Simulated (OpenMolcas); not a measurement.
# CH2F2 (difluoromethane): a chain of runs, part 2 of 3

OpenMolcas 26.06.

### Step 5. An energy scan at SC-NEVPT2(2,2)/ANO-RCC-VDZP (DKH2, pt2 variant SC-NEVPT2) (run 4)

step4.inp

```
* CH2F2 NEVPT2
>>> EXPORT MOLCAS_PRINT=2
>>> COPY $CurrDir/step2.RasOrb $Project.RasOrb
>>> ForEach K in (1, 2, 3, 4, 5, 6, 7, 8, 9)

&GATEWAY
  Coord=$CurrDir/point$K.xyz
  Basis=ANO-RCC-VDZP
  Group=NoSym

&SEWARD

&RASSCF
  FileOrb=$Project.RasOrb
  Spin=1
  Nactel=2 0 0
  Inactive=12
  Ras2=2
  OrbListing=Nothing
  OrbAppear=Compact

&CASPT2
  SC-NEVPT2
  Frozen=3
>>> EndDo
```

Command:

```sh
$ export MOLCAS_MEM=1860
$ pymolcas step4.inp > step4.log
```

Output:

```text
--- Start Module: gateway ---

                                              &GATEWAY

                       available to each process: 1.9 GB of memory, 1 thread

++    Symmetry information:
      ---------------------

                    Character Table for C1

                             E
                    a        1  x, y, xy, Rz, z, xz, Ry, yz, Rx, I
--

++    Basis set information:
      ----------------------

      Basis set label: F.ANO-RCC...3S2P1D.

      Electronic valence basis set:
      ------------------
      Associated Effective Charge   9.000000 au
      Associated Actual Charge      9.000000 au
      Nuclear Model: Point charge

      Shell  nPrim  nBasis  Cartesian Spherical Contaminant
         s      14       3        X
         p       9       2        X
         d       4       1                 X

      Basis set label: C.ANO-RCC...3S2P1D.

      Electronic valence basis set:
      ------------------
      Associated Effective Charge   6.000000 au
      Associated Actual Charge      6.000000 au
      Nuclear Model: Point charge

      Shell  nPrim  nBasis  Cartesian Spherical Contaminant
         s      14       3        X
         p       9       2        X
         d       4       1                 X

      Basis set label: F.ANO-RCC...3S2P1D.

      Electronic valence basis set:
      ------------------
      Associated Effective Charge   9.000000 au
      Associated Actual Charge      9.000000 au
      Nuclear Model: Point charge

      Shell  nPrim  nBasis  Cartesian Spherical Contaminant
         s      14       3        X
         p       9       2        X
         d       4       1                 X

      Basis set label: H.ANO-RCC...2S1P.

      Electronic valence basis set:
      ------------------
      Associated Effective Charge   1.000000 au
      Associated Actual Charge      1.000000 au
      Nuclear Model: Point charge

      Shell  nPrim  nBasis  Cartesian Spherical Contaminant
         s       8       2        X
         p       4       1        X
--

++    Molecular structure info:
      -------------------------

                    ************************************************
                    **** Cartesian Coordinates / bohr, angstrom ****
                    ************************************************

     Center  Label                x              y              z                     x              y              z
        1      F1              -2.057139       0.188096       1.210445             -1.088591       0.099536       0.640540
        2      C2              -0.009810      -0.205156      -0.264675             -0.005191      -0.108564      -0.140060
        3      F3               2.031851      -0.511859       1.238602              1.075209      -0.270864       0.655440
        4      H4              -0.269664      -1.762926      -1.246274             -0.142700      -0.932900      -0.659500
        5      H5               0.283476       1.459881      -1.452935              0.150009       0.772536      -0.768860

                    ***************************************
                    *    InterNuclear Distances / bohr    *
                    ***************************************

               1 F1            2 C2            3 F3            4 H4            5 H5
    1 F1       0.000000
    2 C2       2.553857        0.000000
    3 F3       4.148562        2.553876        0.000000
    4 H4       3.610682        1.859491        3.610644        0.000000
    5 H5       3.766897        2.066477        3.766822        3.276455        0.000000

                    *******************************************
                    *    InterNuclear Distances / angstrom    *
                    *******************************************

               1 F1            2 C2            3 F3            4 H4            5 H5
    1 F1       0.000000
    2 C2       1.351443        0.000000
    3 F3       2.195324        1.351453        0.000000
    4 H4       1.910690        0.984000        1.910670        0.000000
    5 H5       1.993356        1.093533        1.993316        1.733825        0.000000

                    **************************************
                    *    Valence Bond Angles / degree    *
                    **************************************
                          Atom centers                 Phi
                      1 F1       2 C2       3 F3       108.63
                      1 F1       2 C2       4 H4       108.78
                      1 F1       2 C2       5 H5       108.77
                      3 F3       2 C2       4 H4       108.77
                      3 F3       2 C2       5 H5       108.77
                      4 H4       2 C2       5 H5       113.03
--

            Nuclear Potential Energy             78.01279961 au

--- Stop Module: gateway /rc=_RC_ALL_IS_WELL_ ---

--- Start Module: seward ---

                                              &SEWARD

                       available to each process: 1.9 GB of memory, 1 thread

[... 51 lines left out ...]
      Nuclear repulsion energy =   78.01279961
[... 90 lines left out ...]
      energy=    -238.190935
[... 15 lines left out ...]
      RASSCF energy for state  1                   -238.19093478
[... 91 lines left out ...]
      Natural orbitals for root   1 are written to the RASORB.1 file
[... 92 lines left out ...]
  FINAL PC-NEVPT2 RESULT:
[... 15 lines left out ...]
      Reference energy:        -238.1909347840
[... 276 lines left out ...]
                                         RASSCF iterations: Energy and convergence statistics
[... 22 lines left out ...]
      conf/sym  11     Coeff  Weight
[... 24 lines left out ...]
      Final state energy(ies):
[... 82 lines left out ...]
      Spin density orbitals for root   1 are written to the SPDORB.1 file
[... 93 lines left out ...]
      Reference energy:        -238.2012068777
[... 16 lines left out ...]
      Total energy:            -238.7034162758
[... 283 lines left out ...]
      Convergence after  9 iterations
[... 16 lines left out ...]
      Natural orbitals and occupation numbers for root  1
[... 23 lines left out ...]
::    RASSCF root number  1 Total energy:   -238.19607323
[... 91 lines left out ...]
 ###    WARNING: User changed nr of frozen orbitals.                         ###
[... 84 lines left out ...]
      Total energy:            -238.6981896692
[... 15 lines left out ...]
      Reference weight:           0.88778
[... 289 lines left out ...]
      Note: transformation to natural orbitals
[... 12 lines left out ...]
      *                                                    Final results                                                     *
[... 20 lines left out ...]
      Von Neumann Entropy (Root   1) =  0.15222
[... 136 lines left out ...]
      Imaginary shift                            0.00
[... 40 lines left out ...]
      Reference weight:           0.88699
[... 27 lines left out ...]
::    SC-NEVPT2 Root  1     Total energy:   -238.67687403
[... 278 lines left out ...]
      printout of CI-coefficients larger than  0.05 for root  1
[... 12 lines left out ...]
++    Final optimization conditions:
[... 46 lines left out ...]
      Dipole Moment (debye):
[... 125 lines left out ...]
 Compute H0 matrices for state    1
[... 29 lines left out ...]
  FINAL SC-NEVPT2 RESULT:
[... 206 lines left out ...]
      Nuclear repulsion energy =   75.04170719
[... 90 lines left out ...]
      energy=    -238.100574
[... 15 lines left out ...]
      RASSCF energy for state  1                   -238.10057415
[... 91 lines left out ...]
      Natural orbitals for root   1 are written to the RASORB.1 file
[... 92 lines left out ...]
  FINAL PC-NEVPT2 RESULT:
[... 15 lines left out ...]
      Reference energy:        -238.1005741482
[... 273 lines left out ...]
                                         RASSCF iterations: Energy and convergence statistics
[... 22 lines left out ...]
      conf/sym  11     Coeff  Weight
[... 24 lines left out ...]
      Final state energy(ies):
[... 82 lines left out ...]
      Spin density orbitals for root   1 are written to the SPDORB.1 file
[... 93 lines left out ...]
      Reference energy:        -238.0681708035
[... 16 lines left out ...]
      Total energy:            -238.5672588492
[... 280 lines left out ...]
      Convergence after  9 iterations
[... 16 lines left out ...]
      Natural orbitals and occupation numbers for root  1
[... 23 lines left out ...]
::    RASSCF root number  1 Total energy:   -238.04737405
[... 91 lines left out ...]
 ###    WARNING: User changed nr of frozen orbitals.                         ###
[... 84 lines left out ...]
      Total energy:            -238.5443359747
[... 15 lines left out ...]
      Reference weight:           0.88634
[... 288 lines left out ...]
      Note: transformation to natural orbitals
[... 12 lines left out ...]
      *                                                    Final results                                                     *
[... 20 lines left out ...]
      Von Neumann Entropy (Root   1) =  0.97766
[... 23 lines left out ...]
++    Molecular properties:
      ---------------------

      Charge (e):
                      =   -0.0000
      Dipole Moment (debye):
      Origin of the operator (angstrom)=    0.3087    1.7954    1.6019
                   X=  1.2066E-01               Y=  6.3198E-01               Z= -1.8192E+00           Total=  1.9296E+00
      Quadrupole Moment (debye*angstrom):
      Origin of the operator (angstrom)=    0.3087    1.7954    1.6019
                  XX= -2.0253E+01              XY=  6.3054E-01              XZ= -1.8819E-01              YY= -1.6717E+01
                  YZ= -9.5295E-01              ZZ= -1.6732E+01
      In traceless form (debye*angstrom)
                  XX= -3.5285E+00              XY=  9.4580E-01              XZ= -2.8228E-01              YY=  1.7750E+00
                  YZ= -1.4294E+00              ZZ=  1.7535E+00
--

      LoProp population analysis for root number:  1
      -----------------------------------------------

++    LoProp analysis:
      ----------------

++    Static properties:
      ------------------

      LoProp Charges per center

                   F1       C2       F3       H4       H5
      Nuclear      9.0000   6.0000   9.0000   1.0000   1.0000
      Electronic  -9.3030  -5.5099  -9.3031  -1.0014  -0.8826

      Total       -0.3030   0.4901  -0.3031  -0.0014   0.1174
--

      Natural Bond Order analysis for root number:  1

++    Natural Bond Order analysis
      ---------------------------
      Based on LoProp computed density
      -------------------------------------------------------------------------------------
      Atom A       Atom B       Bond Order
      -------------------------------------------------------------------------------------
      NBO located      1.000 non-bonded electrons on atom F1
      NBO located      0.982 non-bonded electrons on atom F1
      NBO located      0.997 non-bonded electrons on atom C2
      NBO located      1.000 non-bonded electrons on atom F3
      NBO located      0.973 non-bonded electrons on atom F3
      The remaining    8.776 electrons are to be considered as diffuse
--

--

      Average orbitals are written to the RASORB file
      Natural orbitals for root   1 are written to the RASORB.1 file
      Spin density orbitals for root   1 are written to the SPDORB.1 file

--- Stop Module: rasscf /rc=_RC_ALL_IS_WELL_ ---
--- Module rasscf spent 1 second ---

--- Start Module: caspt2 ---

                                              &CASPT2

                       available to each process: 1.9 GB of memory, 1 thread

 ###############################################################################
 ###    WARNING: User changed nr of frozen orbitals.                         ###
 ###############################################################################

++    Wave function specifications:
      -----------------------------

      Number of closed shell electrons          18
      Number of electrons in active shells       2
      Max number of holes in RAS1 space          0
      Max number of electrons in RAS3 space      0
      Number of inactive orbitals                9
      Number of active orbitals                  2
      Number of secondary orbitals              38
      Spin quantum number                      0.0
      State symmetry                             1
      Number of CSFs                             3
      Number of CASSCF root(s) available         1
      NEVPT2 state passed to geometry opt.       1
      A file JOBMIX will be created
      This is a CASSCF or RASSCF reference function
--

++    Orbital specifications:
      -----------------------

      Symmetry species                           1
                                                 a
      Frozen orbitals                            3
      Inactive orbitals                          9
      Active orbitals                            2
      Secondary orbitals                        38
      Deleted orbitals                           0
      Number of basis functions                 52
--

++    NEVPT2 specifications:
      ----------------------

      Type of calculation                        SS-NEVPT2
      Internal contraction for energies          partially and strongly contracted
                                                 (PC-NEVPT2 and SC-NEVPT2)
      Denominator threshold for SC-NEVPT2        1.00E-09
      Fock operator                              state-specific
      0th-order Hamiltonian                      DYALL
      IPEA shift                                 0.00
      Real shift                                 0.00
      Imaginary shift                            0.00
      The input orbitals will be transformed to quasi-canonical
--

--------------------------------------------------------------------------------
 Estimated memory requirements:
  POLY3 :                   250070
  RHS:                      288147
  SIGMA :                   316690
  PRPCTL:                        0
 Available workspace:    232489168

++ NEVPT2 computation for group   1

********************************************************************************
 Multi-State initialization phase begins for group   1
--------------------------------------------------------------------------------
********************************************************************************
 Compute H0 matrices for state    1
--------------------------------------------------------------------------------
--------------------------------------------------------------------------------
 H0 matrices have been computed.

********************************************************************************
  NEVPT2 EQUATION SOLUTION
--------------------------------------------------------------------------------

  Total nr of NEVPT2 parameters:
   Before reduction:       97010
   After  reduction:       93049

 Variance of |WF0>:       2.3372421346
-----------------------------------------------------------------------------------------------------------------------------

  FINAL PC-NEVPT2 RESULT:

      Reference energy:        -238.0391415349
      E2 (Non-variational):      -0.4953139049
      E2 (Variational):          -0.4953139049
      Total energy:            -238.5344554398
      Residual norm:              0.0000000000
      Reference weight:           0.88675

      Contributions to the PC-NEVPT2 correlation energy
      Active & Virtual Only:         -0.0001217352
      One Inactive Excited:          -0.0346051550
      Two Inactive Excited:          -0.4605870147

  FINAL SC-NEVPT2 RESULT:

      Reference energy:        -238.0391415349
      E2 (Non-variational):      -0.4952892517
      E2 (Variational):          -0.4952892517
      Total energy:            -238.5344307866
      Residual norm:              0.0000000000
      Reference weight:           0.88679

      Contributions to the SC-NEVPT2 correlation energy
      Active & Virtual only:         -0.0001217357
      One Inactive Excited:          -0.0345828024
      Two Inactive Excited:          -0.4605847136

   (Skip denominator check etc. with SC-NEVPT2 wavefunction)

   (Skipping property calculation,
    use PROP keyword to activate)
--

  Total SC-NEVPT2 energies:
::    SC-NEVPT2 Root  1     Total energy:   -238.53443079

  A NEW JOBIPH FILE NAMED 'JOBMIX' IS PREPARED.
********************************************************************************
--- Stop Module: caspt2 /rc=_RC_ALL_IS_WELL_ ---

>>> END FOREACH

.##################.
.# Happy landing! #.
.##################.

    Timing: Wall=38.56 User=31.98 System=6.41
```

It took 39 s on 1 thread of Arm Neoverse V1, shared host; peak memory 0.39 GiB.

The scan, from its lowest point:

```tsv
H4–C2 (Å)	energy (kJ/mol)
0.984	26.6
1.093	0.0
1.203	13.8
1.367	69.7
1.585	162.5
1.859	268.2
2.187	357.5
2.624	417.8
3.280	443.7
```

(Continued in part 3 of 3.)
